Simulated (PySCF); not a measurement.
# [BH4]− (borohydride) at CCSDT(Q)/STO-3G

Aim: the energy change on altering one bond length of [BH4]− (borohydride) at CCSDT(Q)/STO-3G, from 2 runs. The job is set up through a Python script.

The results are computed with PySCF 2.14.0.

10 further runs of the same task are left out: 1 that didn't finish, 9 set aside as unsound or not needed.

### 1 Starting point

[BH4]− has 5 atoms, charge -1, and is taken as a singlet. SMILES: `[BH4-]`. Geometry: relaxed at GFN2-xTB.

Bond lengths: B1–H2 1.228 Å, B1–H3 1.229 Å, B1–H4 1.229 Å, B1–H5 1.229 Å. Angles: H2–B1–H3 109.5°, H2–B1–H4 109.5°, H2–B1–H5 109.5°, H3–B1–H4 109.5°, H3–B1–H5 109.4°, H4–B1–H5 109.5°.

### 2 A single-point energy at CCSDT(Q)/STO-3G

run.py

```python
from pyscf import gto, cc

system = gto.M(
    atom='''
B      0.000189     0.000321    -0.000208
H      1.291930     1.884076     0.411374
H      1.372584    -1.867975    -0.126744
H     -1.134610     0.263995    -2.009459
H     -1.530092    -0.280398     1.725036
''',
    unit='bohr',
    basis='sto-3g',
    verbose=4,
    max_memory=1860,
    charge=-1,
)

myscf = system.RHF()
myscf.conv_tol = 1e-10
myscf.kernel()
if not myscf.converged:
    myscf = myscf.newton().run(myscf.mo_coeff, myscf.mo_occ)

mycc = cc.CCSDT(myscf, frozen=1)
mycc.kernel()
e_bracket, e_q = mycc.ccsdt_q()
energy = mycc.e_tot + e_q
print('E(%s) = %.9f' % ('CCSDT(Q)', energy))
```

Started as:

```bash
$ OMP_NUM_THREADS=1 python run.py
```

Standard output:

```text
PySCF version 2.14.0

[INPUT] num. atoms = 5
[INPUT] num. electrons = 10
[INPUT] charge = -1
[INPUT] spin (= nelec alpha-beta = 2S) = 0
[INPUT] symmetry False subgroup None
[INPUT] Mole.unit = bohr
[INPUT] Symbol           X                Y                Z      unit          X                Y                Z       unit  Magmom
[INPUT]  1 B      0.000100014493   0.000169865885  -0.000110068860 AA    0.000189000000   0.000321000000  -0.000208000000 Bohr   0.0
[INPUT]  2 H      0.683659914104   0.997010082841   0.217689745965 AA    1.291930000000   1.884076000000   0.411374000000 Bohr   0.0
[INPUT]  3 H      0.726340172873  -0.988489800568  -0.067070036421 AA    1.372584000000  -1.867975000000  -0.126744000000 Bohr   0.0
[INPUT]  4 H     -0.600409755282   0.139700137797  -1.063359909078 AA   -1.134610000000   0.263995000000  -2.009459000000 Bohr   0.0
[INPUT]  5 H     -0.809689817011  -0.148380231588   0.912849739217 AA   -1.530092000000  -0.280398000000   1.725036000000 Bohr   0.0

nuclear repulsion = 10.1953375030661
number of shells = 7
number of NR pGTOs = 27
number of NR cGTOs = 9
basis = sto-3g
ecp = {}

******** <class 'pyscf.scf.hf.RHF'> ********
method = RHF
initial guess = minao
damping factor = 0
level_shift factor = 0
DIIS = <class 'pyscf.scf.diis.CDIIS'>
diis_start_cycle = 1
diis_space = 8
diis_damp = 0
SCF conv_tol = 1e-10
SCF conv_tol_grad = None
SCF max_cycles = 50
direct_scf = True
direct_scf_tol = 1e-13
Set gradient conv threshold to 1e-05
Initial guess from minao.
init E= -26.2698076986674
  HOMO = -0.307287994762764  LUMO = 0.609186719427187  gap/eV = 24.93855
cycle= 1 E= -26.5319749921289  delta_E= -0.262  |g|= 0.204  |ddm|= 1.99
  HOMO = -0.0628198389251946  LUMO = 1.0758109725729  gap/eV = 30.98372
cycle= 2 E= -26.5469578168036  delta_E= -0.015  |g|= 0.0338  |ddm|= 0.313
  HOMO = -0.0826000263088741  LUMO = 1.04770611834868  gap/eV = 30.75720
cycle= 3 E= -26.5474916385692  delta_E= -0.000534  |g|= 0.00732  |ddm|= 0.056
  HOMO = -0.0805616019553983  LUMO = 1.05112616327992  gap/eV = 30.79479
cycle= 4 E= -26.5475143773754  delta_E= -2.27e-05  |g|= 0.000144  |ddm|= 0.0138
  HOMO = -0.0805043440095337  LUMO = 1.051180756024  gap/eV = 30.79472
cycle= 5 E= -26.5475143802526  delta_E= -2.88e-09  |g|= 1.23e-06  |ddm|= 0.000141
  HOMO = -0.0805053958102807  LUMO = 1.05118117683337  gap/eV = 30.79476
cycle= 6 E= -26.5475143802533  delta_E= -6.54e-13  |g|= 1.18e-07  |ddm|= 2.27e-06
  HOMO = -0.0805053058223355  LUMO = 1.05118115502857  gap/eV = 30.79476
Extra cycle  E= -26.5475143802533  delta_E= -3.55e-14  |g|= 2.38e-08  |ddm|= 1.98e-07
converged SCF energy = -26.5475143802533

******** <class 'pyscf.cc.rccsdt.RCCSDT'> ********
RCCSDT nocc = 4, nmo = 8
Allocating only the i<=j<=k part of the T3 amplitude in memory
frozen orbitals 1
max_cycle = 50
conv_tol = 1e-07
conv_tol_normt = 1e-06
diis with the T3 amplitude
diis_space = 6
diis_start_cycle = 0
diis_start_energy_diff = 1e+09
einsum_backend: numpy
_make_eris_incore_RCCSDT
blksize  4    blksize_oovv  4    blksize_oooo  4    blksize_vvvv  1

WARN: A large `blksize` is being used, which may cause large memory consumption
      for storing contraction intermediates. If memory is sufficient, consider using
      `pyscf.cc.rccsdt_highm.RCCSDT` instead.

WARN: A large `blksize_oovv` is being used, which may cause large memory consumption
      for storing contraction intermediates. If memory is sufficient, consider using
      `pyscf.cc.rccsdt_highm.RCCSDT` instead.

WARN: A large `blksize_oooo` is being used, which may cause large memory consumption
      for storing contraction intermediates. If memory is sufficient, consider using
      `pyscf.cc.rccsdt_highm.RCCSDT` instead.

Approximate memory usage estimate
    T3 memory                10.0 KB
    R3 memory                10.0 KB
    Symmetrized T3 memory    10.0 KB
    ERIs memory              32.0 KB
    T1-ERIs memory           32.0 KB
    Intermediates memory     32.0 KB
    Block workspace          64.0 KB
    T3 einsum buffer         64.0 KB
Total estimated memory        254 KB
Init t2, MP2 energy = -26.594488427666  E_corr(MP2) -0.046974047413
Init E_corr(RCCSDT) = -0.0469740474129162
cycle =  1  E_corr(RCCSDT) = -0.060691365471  dE = -1.371731805760e-02  norm(d tamps) = 4.42221052e-02
cycle =  2  E_corr(RCCSDT) = -0.065431207081  dE = -4.739841610726e-03  norm(d tamps) = 1.62749667e-02
cycle =  3  E_corr(RCCSDT) = -0.068242769652  dE = -2.811562570404e-03  norm(d tamps) = 6.37549335e-03
cycle =  4  E_corr(RCCSDT) = -0.068301384536  dE = -5.861488478094e-05  norm(d tamps) = 7.06676851e-04
cycle =  5  E_corr(RCCSDT) = -0.068298992714  dE =  2.391822329278e-06  norm(d tamps) = 7.89346687e-05
cycle =  6  E_corr(RCCSDT) = -0.068298525084  dE =  4.676297575001e-07  norm(d tamps) = 8.99702362e-06
cycle =  7  E_corr(RCCSDT) = -0.068298633755  dE = -1.086708625864e-07  norm(d tamps) = 1.88870861e-06
cycle =  8  E_corr(RCCSDT) = -0.068298647921  dE = -1.416593374548e-08  norm(d tamps) = 2.01974828e-07
RCCSDT converged
E(RCCSDT) = -26.61581302817445   E_corr = -0.06829864792114118
E_corr(same-spin) = -0.000716055310140542
E_corr(oppo-spin) = -0.0675825926110006
_make_eris_incore_RCCSDT
[Q] correction =  2.539373702414e-05    (Q) correction =  2.236944444035e-05
E(CCSDT(Q)) = -26.615790659
```

It took 0.86 s on 1 thread of Arm Neoverse V1, shared host; peak memory 0.12 GiB.

### 3 The distorted shape

job.py

```python
from pyscf import gto, cc

mol = gto.M(
    atom=[
    ('B', (-0.546753, -0.797309, -0.174352)),
    ('H', (0.683660, 0.997010, 0.217690)),
    ('H', (0.179487, -1.785969, -0.241312)),
    ('H', (-1.147263, -0.657779, -1.237602)),
    ('H', (-1.356543, -0.945859, 0.738608)),
],
    verbose=3,
    charge=-1,
    spin=0,
    basis='sto-3g',
    max_memory=1860,
)

hf = mol.RHF()
hf.conv_tol = 1e-10
hf.kernel()
if not hf.converged:
    hf = hf.newton().run(hf.mo_coeff, hf.mo_occ)

mycc = cc.CCSDT(hf, frozen=1)
mycc.kernel()
e_bracket, e_q = mycc.ccsdt_q()
energy = mycc.e_tot + e_q
print(f'total energy: {energy:.8f} hartree')
```

Started as:

```bash
$ OMP_NUM_THREADS=1 python job.py
```

Standard output:

```text
converged SCF energy = -26.3611284210237
_make_eris_incore_RCCSDT

WARN: A large `blksize` is being used, which may cause large memory consumption
      for storing contraction intermediates. If memory is sufficient, consider using
      `pyscf.cc.rccsdt_highm.RCCSDT` instead.

WARN: A large `blksize_oovv` is being used, which may cause large memory consumption
      for storing contraction intermediates. If memory is sufficient, consider using
      `pyscf.cc.rccsdt_highm.RCCSDT` instead.

WARN: A large `blksize_oooo` is being used, which may cause large memory consumption
      for storing contraction intermediates. If memory is sufficient, consider using
      `pyscf.cc.rccsdt_highm.RCCSDT` instead.

RCCSDT converged
E(RCCSDT) = -26.46768615506128   E_corr = -0.1065577340375438
E_corr(same-spin) = -0.00133502871825084
E_corr(oppo-spin) = -0.105222705319293
_make_eris_incore_RCCSDT
total energy: -26.46738312 hartree
```

Wall time 0.89 s (1 thread of Arm Neoverse V1, shared host); peak memory 0.12 GiB.

### 4 Results

Level: CCSDT(Q)/STO-3G, 1 core orbital frozen.

| quantity | value |
| --- | --- |
| first shape: total energy | -26.61579 Eh |
| first shape: HOMO energy (Hartree–Fock orbitals) | -2.19 eV |
| first shape: LUMO energy (Hartree–Fock orbitals) | 28.60 eV |
| first shape: HOMO–LUMO gap (to an unbound level, set by the basis) | 30.79 eV |
| first shape: correlation energy (1 core orbital frozen) | -68.3 mEh |
| first shape: T1 diagnostic | 0.004 |
| distorted shape: total energy | -26.46738 Eh |
| distorted shape: HOMO energy (Hartree–Fock orbitals) | 1.91 eV |
| distorted shape: LUMO energy (Hartree–Fock orbitals) | 15.57 eV |
| distorted shape: HOMO–LUMO gap (to an unbound level, set by the basis) | 13.67 eV |
| distorted shape: correlation energy (1 core orbital frozen) | -106.3 mEh |
| distorted shape: T1 diagnostic | 0.042 |
| energy change with the B1–H2 bond stretched from 1.228 to 2.211 Å | 4.038 eV |

With the B1–H2 bond stretched from 1.228 to 2.211 Å the energy rises by 4.04 eV (93 kcal/mol). The first shape isn't relaxed at this level, so the change isn't measured from a minimum. The minimal basis adds a large error of its own. The T1 diagnostic (distorted shape) of 0.042 is above the customary mark for such species, so a single reference may not serve. The HOMO (distorted shape) lies at positive energy, 1.91 eV: the electron is unbound at this level or held by a compact basis; values depend on the basis.
